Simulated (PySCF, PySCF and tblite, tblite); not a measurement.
# C₄H₇NS: a path driven as rotation about a bond, and NMR exchange

Aim: the barrier and rate of rotation about a bond in C₄H₇NS (`CN/C=C\C=S`), and what it does to NMR lines.

Computed with tblite 0.8.0 (tight binding) and PySCF 2.14.0 (DFT, with response routines of our own); each step states its level. Atoms count from 0 throughout.

## Step 1: The molecule as given

13 atoms, charge 0, multiplicity 1; geometry from: force field or distance geometry start.

Bonds of the start (Å): C0–H6 1.10, C0–H7 1.09, C0–H8 1.10, C0–N1 1.43, C2–C3 1.33, C2–H10 1.09, C3–C4 1.49, C3–H11 1.09, C4–H12 1.10, C4–S5 1.68, N1–C2 1.38, N1–H9 1.02.

## Step 2: GFN2-xTB relaxation, start minimum

The job: settings as JSON, then the geometry in Å.

```
{"job": {"xc": "GFN2-xTB", "basis": "xTB", "kind": "relax"}, "charge": 0, "multiplicity": 1}
C     -2.117900     0.093700    -0.200000
N     -0.824800     0.141700     0.408100
C      0.212300    -0.734600     0.144600
C      1.511100    -0.607400     0.388000
C      2.221300     0.521400     1.053800
S      1.636300     2.045900     1.434900
H     -2.800800     0.787800     0.314500
H     -2.057800     0.402700    -1.244900
H     -2.551500    -0.911800    -0.141400
H     -0.516800     1.060600     0.734400
H     -0.150400    -1.643500    -0.346000
H      2.163600    -1.439600     0.121000
H      3.271000     0.283700     1.285000
```

Launch:

```console
OMP_NUM_THREADS=1 python ens_run.py task.json out
```

One launch serves the whole session.

Standard output:

```text
step      E/eV     max force
  0    -496.61097    3.611
  1    -496.77531    2.129
  2    -496.83742    0.645
  3    -496.86634    0.546
  4    -496.88161    0.543
  5    -496.89443    0.428
  6    -496.90783    0.450
  7    -496.92668    0.577
  8    -496.94374    0.610
  9    -496.95734    0.376
 10    -496.96716    0.278
 11    -496.97401    0.234
 12    -496.97937    0.269
 13    -496.98347    0.172
 14    -496.98624    0.159
 15    -496.98836    0.145
 16    -496.98998    0.109
 17    -496.99128    0.090
 18    -496.99255    0.102
 19    -496.99412    0.130
 20    -496.99613    0.133
 21    -496.99822    0.118
 22    -496.99968    0.087
 23    -497.00035    0.070
 24    -497.00078    0.072
 25    -497.00135    0.075
 26    -497.00202    0.074
 27    -497.00256    0.059
 28    -497.00289    0.044
 29    -497.00313    0.042
 30    -497.00341    0.047
 31    -497.00369    0.049
 32    -497.00390    0.035
 33    -497.00405    0.034
 34    -497.00422    0.035
 35    -497.00444    0.041
 36    -497.00467    0.039
 37    -497.00484    0.036
 38    -497.00501    0.042
 39    -497.00527    0.056
 40    -497.00574    0.078
 41    -497.00642    0.078
 42    -497.00716    0.075
 43    -497.00781    0.058
 44    -497.00829    0.056
 45    -497.00881    0.061
 46    -497.00944    0.071
 47    -497.01009    0.071
 48    -497.01075    0.069
 49    -497.01149    0.096
 50    -497.01153    0.169
 51    -497.01260    0.056
 52    -497.01290    0.041
 53    -497.01339    0.059
 54    -497.01386    0.079
 55    -497.01459    0.093
 56    -497.01520    0.063
 57    -497.01567    0.034
 58    -497.01580    0.033
 59    -497.01597    0.043
 60    -497.01614    0.042
 61    -497.01636    0.039
 62    -497.01660    0.041
 63    -497.01679    0.039
 64    -497.01713    0.043
 65    -497.01747    0.045
 66    -497.01778    0.044
 67    -497.01806    0.050
 68    -497.01837    0.050
 69    -497.01852    0.082
 70    -497.01897    0.055
 71    -497.01926    0.059
 72    -497.01967    0.043
 73    -497.01978    0.032
 74    -497.01990    0.017
 75    -497.01995    0.016
 76    -497.01999    0.018
 77    -497.02003    0.018
 78    -497.02009    0.023
 79    -497.02016    0.022
 80    -497.02025    0.026
 81    -497.02034    0.026
 82    -497.02040    0.015
 83    -497.02043    0.014
 84    -497.02044    0.011
 85    -497.02045    0.007
 86    -497.02046    0.005
 87    -497.02046    0.004
 88    -497.02046    0.005
 89    -497.02047    0.006
 90    -497.02047    0.006
 91    -497.02048    0.005
 92    -497.02048    0.005
 93    -497.02048    0.004
 94    -497.02048    0.004
 95    -497.02049    0.002
```

Gain 0.410 eV; displacement 0.31 Å root mean square.

## Step 3: Relaxed scan, rotation

The job: settings as JSON, then the geometry in Å.

```
{"job": {"xc": "GFN2-xTB", "basis": "xTB", "coordinate": [["t", [3, 2, 1, 0], 0.25], ["t", [3, 2, 1, 9], 0.25], ["t", [10, 2, 1, 0], 0.25], ["t", [10, 2, 1, 9], 0.25]], "kind": "drive"}, "charge": 0, "multiplicity": 1}
C     -2.065721     0.138411    -0.194764
N     -0.688772     0.223072     0.187663
C      0.180900    -0.769978     0.137343
C      1.504246    -0.665962     0.510011
C      2.123939     0.487247     0.991870
S      1.436827     1.979465     1.228432
H     -2.709385     0.387129     0.652231
H     -2.277898     0.843048    -1.002374
H     -2.301822    -0.870069    -0.534321
H     -0.305948     1.117412     0.535778
H     -0.191103    -1.723198    -0.224258
H      2.113418    -1.553169     0.421167
H      3.176931     0.407081     1.243148
```

Standard output:

```text
point  coordinate     E/eV
  0    104.000     -496.96754
  1    118.200     -496.81707
  2    132.700     -496.59204
  3    147.700     -496.33085
  4    163.300     -496.09283
  5    179.600     -495.96133
  6    196.100     -496.02355
  7    211.600     -496.18981
  8    226.500     -496.37263
  9    240.900     -496.50515
 10    255.100     -496.55936
 11    269.400     -496.53422
```

The highest point is number 5, 23.2 kcal/mol above the first.

## Step 4: Nudged elastic band, leg 1

The job, as its differences from that of step 3:

```diff
@@ -1,2 +1,2 @@
-{"job": {"xc": "GFN2-xTB", "basis": "xTB", "coordinate": [["t", [3, 2, 1, 0], 0.25], ["t", [3, 2, 1, 9], 0.25], ["t", [10, 2, 1, 0], 0.25], ["t", [10, 2, 1, 9], 0.25]], "kind": "drive"}, "charge": 0, "multiplicity": 1}
+{"job": {"xc": "GFN2-xTB", "basis": "xTB", "kind": "neb"}, "charge": 0, "multiplicity": 1}
 C     -2.065721     0.138411    -0.194764
```

Standard output:

```text
image   E - E0 / eV
  0       0.0000
  1       0.1152
  2       0.4292
  3       0.8312
  4       1.0626
  5       0.5938
  6       0.4588
```

The highest point is number 4, 24.5 kcal/mol above the first.

## Step 5: Saddle search, leg 1

The job: settings as JSON, then the geometry in Å.

```
{"job": {"xc": "GFN2-xTB", "basis": "xTB", "kind": "saddle"}, "charge": 0, "multiplicity": 1}
C     -1.710833     0.264977    -0.092020
N     -0.697055     0.052171    -1.115071
C      0.358339    -0.808684    -0.772471
C      1.251862    -0.725998     0.239851
C      1.538022     0.400094     1.062750
S      0.881373     1.894196     0.941746
H     -1.349176     0.729255     0.833718
H     -2.478173     0.907198    -0.520302
H     -2.158801    -0.698326     0.150399
H     -0.342687     0.948565    -1.441688
H      0.436026    -1.668739    -1.434079
H      1.924262    -1.565694     0.369828
H      2.346841     0.270986     1.777339
```

Standard output:

```text
step      E/eV     max force
  0    -495.95792   0.0348
  1    -495.96083   0.1099
  2    -495.96027   0.0332
  3    -495.96117   0.0553
  4    -495.96127   0.0033
lowest wavenumbers (cm-1): -403.4 131.2 148.3 183.5 256.9 285.4
```

Point group C1; 1 imaginary mode, 403i cm⁻¹, carried by H9, H10, C2, C0. Steps downhill from it reached both ends.

## Step 6: Saddle search, other pyramid

The job: settings as JSON, then the geometry in Å.

```
{"job": {"xc": "GFN2-xTB", "basis": "xTB", "kind": "saddle"}, "charge": 0, "multiplicity": 1}
C     -0.600260     0.649190    -2.463188
N     -0.689866     0.072327    -1.128182
C      0.355123    -0.804008    -0.788787
C      1.240953    -0.727431     0.229043
C      1.521492     0.396559     1.058160
S      0.892562     1.901360     0.924094
H     -0.718897    -0.068060    -3.284544
H     -1.382035     1.401537    -2.549010
H      0.368861     1.136153    -2.561379
H     -1.593989    -0.382815    -1.015599
H      0.413154    -1.670946    -1.443275
H      1.901759    -1.573962     0.372904
H      2.304659     0.253063     1.797505
```

Standard output:

```text
step      E/eV     max force
  0    -495.82540   0.6954
  1    -495.89366   0.3157
  2    -495.91854   0.2713
  3    -495.92308   0.0974
  4    -495.92227   0.2880
  5    -495.92381   0.0371
  6    -495.92410   0.0432
  7    -495.92414   0.0037
lowest wavenumbers (cm-1): -297.4 54.8 133.4 202.2 262.8 307.9
```

Point group C1; 1 imaginary mode, 297i cm⁻¹, carried by H9, C0, N1, H10. It was not shown to link both ends.

## Step 7: Shieldings, start: PBE0/pcSseg-1

The job: settings as JSON, then the geometry in Å.

```
{"job": {"kind": "nmr", "xc": "PBE0", "basis": "pcSseg-1", "pop": false}, "charge": 0, "multiplicity": 1}
C     -2.065721     0.138411    -0.194764
N     -0.688772     0.223072     0.187663
C      0.180900    -0.769978     0.137343
C      1.504246    -0.665962     0.510011
C      2.123939     0.487247     0.991870
S      1.436827     1.979465     1.228432
H     -2.709385     0.387129     0.652231
H     -2.277898     0.843048    -1.002374
H     -2.301822    -0.870069    -0.534321
H     -0.305948     1.117412     0.535778
H     -0.191103    -1.723198    -0.224258
H      2.113418    -1.553169     0.421167
H      3.176931     0.407081     1.243148
```

Standard output:

```text
coarse grid: 11376 points
cycle   1  E = -609.0455550317  dE =  8.407e-01  |g| = 3.410e-01  |ddm| = 3.316e+00
cycle   2  E = -608.9838453976  dE =  6.171e-02  |g| = 5.754e-01  |ddm| = 1.311e+00
cycle   3  E = -609.0863244004  dE = -1.025e-01  |g| = 1.180e-01  |ddm| = 8.257e-01
cycle   4  E = -609.0896022026  dE = -3.278e-03  |g| = 3.651e-02  |ddm| = 1.298e-01
cycle   5  E = -609.0899031850  dE = -3.010e-04  |g| = 1.159e-02  |ddm| = 4.322e-02
cycle   6  E = -609.0899339477  dE = -3.076e-05  |g| = 3.886e-03  |ddm| = 1.222e-02
cycle   7  E = -609.0899366455  dE = -2.698e-06  |g| = 1.746e-03  |ddm| = 5.311e-03
final grid: 105176 points
cycle   8  E = -609.1247516244  dE = -6.819e-06  |g| = 1.206e-02  |ddm| = 2.819e-02
cycle   9  E = -609.1246507767  dE =  1.008e-04  |g| = 2.175e-02  |ddm| = 3.857e-02
cycle  10  E = -609.1247924105  dE = -1.416e-04  |g| = 1.517e-03  |ddm| = 2.813e-02
cycle  11  E = -609.1247930835  dE = -6.731e-07  |g| = 2.181e-04  |ddm| = 1.936e-03
cycle  12  E = -609.1247930934  dE = -9.855e-09  |g| = 1.040e-04  |ddm| = 3.132e-04
cycle  13  E = -609.1247930957  dE = -2.303e-09  |g| = 4.512e-05  |ddm| = 1.237e-04
cycle  14  E = -609.1247930963  dE = -6.091e-10  |g| = 1.285e-05  |ddm| = 6.781e-05
converged SCF energy = -609.1247930963

GIAO shielding tensors (ppm)
atom      isotropic    diamagn.    paramagn.     s11        s22        s33       span
  0 C      150.503     243.641     -93.138    130.401    134.435    186.672     56.270
  1 N      138.137     328.847    -190.710    -17.362    214.548    217.224    234.586
  2 C       29.440     254.064    -224.623    -60.000     29.001    119.320    179.321
  3 C       74.177     255.144    -180.967    -36.532     94.057    165.005    201.538
  4 C      -28.252     253.829    -282.081   -174.270    -62.863    152.378    326.648
  5 S       -8.598    1058.003   -1066.601   -670.783    -67.204    712.192   1382.975
  6 H       28.327      27.424       0.903     23.722     26.527     34.731     11.010
  7 H       28.325      28.043       0.282     23.719     26.523     34.732     11.014
  8 H       29.089      28.806       0.283     26.008     27.864     33.394      7.386
  9 H       16.747      29.664     -12.917      3.554     10.963     35.725     32.171
 10 H       24.822      31.581      -6.759     21.975     23.893     28.598      6.623
 11 H       25.498      30.841      -5.343     23.709     25.514     27.273      3.564
 12 H       21.459      27.615      -6.156     18.469     18.758     27.149      8.681
```

Wall time 13 s (1 thread of Intel Xeon Platinum 8488C, shared host); peak memory 0.71 GiB.

In short: HOMO -6.00 eV, LUMO -1.75 eV; dipole 4.87 D.

## Step 8: Shieldings, saddle of leg 1: PBE0/pcSseg-1

The job: settings as JSON, then the geometry in Å.

```
{"job": {"kind": "nmr", "xc": "PBE0", "basis": "pcSseg-1", "pop": false}, "charge": 0, "multiplicity": 1}
C     -1.694740     0.263014    -0.090440
N     -0.689866     0.072327    -1.128182
C      0.355123    -0.804008    -0.788787
C      1.240953    -0.727431     0.229043
C      1.521492     0.396559     1.058160
S      0.892562     1.901360     0.924094
H     -1.337163     0.779887     0.808520
H     -2.505861     0.846480    -0.521965
H     -2.079080    -0.714351     0.197678
H     -0.322992     0.978009    -1.415254
H      0.413154    -1.670946    -1.443275
H      1.901759    -1.573962     0.372904
H      2.304659     0.253063     1.797505
```

Standard output:

```text
coarse grid: 11376 points
cycle   1  E = -609.0045802139  dE =  7.516e-01  |g| = 3.500e-01  |ddm| = 3.325e+00
cycle   2  E = -608.9689768267  dE =  3.560e-02  |g| = 5.094e-01  |ddm| = 1.073e+00
cycle   3  E = -609.0378600902  dE = -6.888e-02  |g| = 1.212e-01  |ddm| = 7.252e-01
cycle   4  E = -609.0415352557  dE = -3.675e-03  |g| = 4.440e-02  |ddm| = 1.756e-01
cycle   5  E = -609.0420645634  dE = -5.293e-04  |g| = 1.132e-02  |ddm| = 6.157e-02
cycle   6  E = -609.0420896501  dE = -2.509e-05  |g| = 4.691e-03  |ddm| = 1.331e-02
cycle   7  E = -609.0420947982  dE = -5.148e-06  |g| = 1.808e-03  |ddm| = 5.688e-03
final grid: 105176 points
cycle   8  E = -609.0779538041  dE = -1.164e-05  |g| = 1.072e-02  |ddm| = 2.746e-02
cycle   9  E = -609.0778766255  dE =  7.718e-05  |g| = 1.916e-02  |ddm| = 3.165e-02
cycle  10  E = -609.0779843886  dE = -1.078e-04  |g| = 2.161e-03  |ddm| = 2.360e-02
cycle  11  E = -609.0779857018  dE = -1.313e-06  |g| = 3.722e-04  |ddm| = 2.820e-03
cycle  12  E = -609.0779857287  dE = -2.685e-08  |g| = 1.868e-04  |ddm| = 5.059e-04
cycle  13  E = -609.0779857373  dE = -8.647e-09  |g| = 4.724e-05  |ddm| = 2.048e-04
cycle  14  E = -609.0779857379  dE = -6.049e-10  |g| = 1.407e-05  |ddm| = 6.986e-05
converged SCF energy = -609.0779857379

GIAO shielding tensors (ppm)
atom      isotropic    diamagn.    paramagn.     s11        s22        s33       span
  0 C      156.105     245.498     -89.393    128.275    143.026    197.013     68.738
  1 N      212.776     322.464    -109.689    142.740    195.254    300.334    157.594
  2 C       15.433     248.768    -233.335    -78.149      3.889    120.559    198.708
  3 C       48.270     257.151    -208.882    -65.439     62.450    147.798    213.237
  4 C      -61.613     254.623    -316.236   -212.828   -123.255    151.244    364.072
  5 S     -703.836    1057.548   -1761.384  -2507.533   -365.612    761.638   3269.171
  6 H       28.108      30.050      -1.942     23.730     28.651     31.944      8.215
  7 H       29.153      28.583       0.570     24.946     27.179     35.333     10.387
  8 H       29.856      29.503       0.353     25.670     26.997     36.902     11.232
  9 H       30.003      32.391      -2.388     23.997     26.767     39.245     15.248
 10 H       24.385      29.459      -5.074     19.891     24.329     28.936      9.045
 11 H       24.288      30.867      -6.579     21.486     23.773     27.605      6.119
 12 H       20.371      28.219      -7.848     16.421     19.310     25.382      8.961
```

Wall time 17 s (1 thread of Intel Xeon Platinum 8488C, shared host); peak memory 0.73 GiB.

In short: HOMO -6.36 eV, LUMO -2.90 eV; dipole 1.88 D.

Orbitals, density, ELF and potential are computed afterwards from the orbital file.

Frontier orbitals at PBE0/pcSseg-1, with the share of their density that lies nearest to each atom:

```csv
orbital,energy (eV),lies on
HOMO,-6.36,S5 64 %; N1 16 %
LUMO,-2.90,"S5 31 %; C2, C4 about 23 % each"
```

ELF in a plane through or near 5 of the atoms.

Ten even steps from '0' (0.00) to '9' (1.00):
```
0000000000000000000000000000
0000000000000000000000000000
0000000002332100000000000000
0000000035654210000000000000
0000000025777520000000000000
0000000002677620010000000000
0000599743676513895112200000
0001899985775218997479830000
0000899972453007974799980000
0000266557973003523599970000
0000000155147511455544410000
0000015898259742123210000000
0000069999656552110000000000
0000049999214772000000000000
0000001531027994000000000000
0000000000038994000000000000
0000000000001420000000000000
0000000000000000000000000000
0000000000000000000000000000
0000000000000000000000000000
```
The map spans 10.6 Å across and 9.7 Å up, centred on the molecule. Atoms in the plane (x, y in Å): C0 (1.6, 0.3), C3 (-1.3, -0.5), H6 (1.1, 1.2), H11 (-2.1, -1.2), H12 (-2.7, 1.1).

On the surface of density 0.002 e/bohr³ the electrostatic potential runs from -1.32 V near N1 to 1.12 V near H9.

## Step 9: Shieldings, end: PBE0/pcSseg-1

The job: settings as JSON, then the geometry in Å.

```
{"job": {"kind": "nmr", "xc": "PBE0", "basis": "pcSseg-1", "pop": false}, "charge": 0, "multiplicity": 1}
C     -1.549154     0.473890     0.254934
N     -0.713559    -0.027558    -0.795128
C      0.478524    -0.616147    -0.635166
C      1.272610    -0.672580     0.480136
C      1.333022     0.169049     1.602133
S      0.845909     1.741843     1.722356
H     -1.160807     1.416328     0.667783
H     -2.555834     0.626808    -0.124744
H     -1.572263    -0.242259     1.079269
H     -1.092941    -0.000930    -1.727735
H      0.800867    -1.187163    -1.499712
H      2.025158    -1.452848     0.463317
H      1.900437    -0.214286     2.446478
```

Standard output:

```text
coarse grid: 11376 points
cycle   1  E = -609.0136572081  dE =  8.429e-01  |g| = 3.749e-01  |ddm| = 3.339e+00
cycle   2  E = -608.9332475508  dE =  8.041e-02  |g| = 6.432e-01  |ddm| = 1.503e+00
cycle   3  E = -609.0648185183  dE = -1.316e-01  |g| = 1.187e-01  |ddm| = 9.757e-01
cycle   4  E = -609.0680517763  dE = -3.233e-03  |g| = 3.958e-02  |ddm| = 1.420e-01
cycle   5  E = -609.0684379450  dE = -3.862e-04  |g| = 1.416e-02  |ddm| = 6.638e-02
cycle   6  E = -609.0684865268  dE = -4.858e-05  |g| = 6.236e-03  |ddm| = 2.434e-02
cycle   7  E = -609.0684964103  dE = -9.884e-06  |g| = 1.940e-03  |ddm| = 8.006e-03
final grid: 105176 points
cycle   8  E = -609.1045760745  dE = -1.630e-05  |g| = 1.032e-02  |ddm| = 2.540e-02
cycle   9  E = -609.1045146541  dE =  6.142e-05  |g| = 1.781e-02  |ddm| = 2.926e-02
cycle  10  E = -609.1046033156  dE = -8.866e-05  |g| = 1.782e-03  |ddm| = 2.247e-02
cycle  11  E = -609.1046042655  dE = -9.499e-07  |g| = 2.941e-04  |ddm| = 2.591e-03
cycle  12  E = -609.1046042818  dE = -1.630e-08  |g| = 1.506e-04  |ddm| = 3.338e-04
cycle  13  E = -609.1046042863  dE = -4.483e-09  |g| = 5.589e-05  |ddm| = 1.753e-04
cycle  14  E = -609.1046042872  dE = -9.235e-10  |g| = 1.969e-05  |ddm| = 1.004e-04
converged SCF energy = -609.1046042872

GIAO shielding tensors (ppm)
atom      isotropic    diamagn.    paramagn.     s11        s22        s33       span
  0 C      145.937     246.250    -100.313    121.236    145.976    170.599     49.363
  1 N      143.336     325.359    -182.024     63.887    145.155    220.965    157.078
  2 C       36.315     251.893    -215.579    -62.278     29.563    141.659    203.937
  3 C       69.691     255.600    -185.909    -31.782     93.120    147.736    179.518
  4 C      -35.683     253.387    -289.071   -173.683    -89.021    155.653    329.336
  5 S     -362.151    1057.291   -1419.442  -1634.668   -144.389    692.605   2327.273
  6 H       27.035      28.210      -1.174     21.975     25.226     33.905     11.930
  7 H       28.440      28.549      -0.109     23.642     27.481     34.198     10.556
  8 H       30.321      29.857       0.465     26.316     26.869     37.778     11.462
  9 H       27.315      32.220      -4.904     18.690     27.474     35.782     17.092
 10 H       24.969      29.981      -5.012     20.907     25.794     28.205      7.298
 11 H       25.313      30.335      -5.022     22.868     25.278     27.793      4.926
 12 H       21.383      27.749      -6.366     18.706     18.876     26.566      7.860
```

It took 13 s on 1 thread of Intel Xeon Platinum 8488C, shared host; peak memory 0.73 GiB.

This run: HOMO -5.63 eV, LUMO -1.74 eV; dipole 5.13 D.

(Continued in part 2 of 3.)
